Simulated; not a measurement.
# How the surface energy of the (110) face (lowest termination tried) of rock-salt ZrC moves with the method

No measured value is used here.

```csv
level (code),value (J/m²)
PBE,3.25
PBEsol,3.56
r²SCAN,?
```

Some entries are withheld; supply them.


- r²SCAN, value (J/m²): 3.46

Computed faces are unreconstructed. Each level is taken at its own relaxed cell. The program's density-functional and Hartree–Fock values are scalar-relativistic unless marked +SOC, with PAW data made under PBE.
